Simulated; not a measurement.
Species: H₃N, SMILES `N` (charge 0, multiplicity 1).

Problem. Give a relaxed geometry from PBE0-D3(BJ)/def2-TZVP run with an electronic-structure code.

Solution. Ammonia has a single conformer, a trigonal pyramid; the end point of this relaxation is given below.
Z-matrix (Å, degrees):
```
N
H 1 1.0125
H 1 1.0125 2 107.07
H 1 1.0125 2 107.07 3 -114.56
```
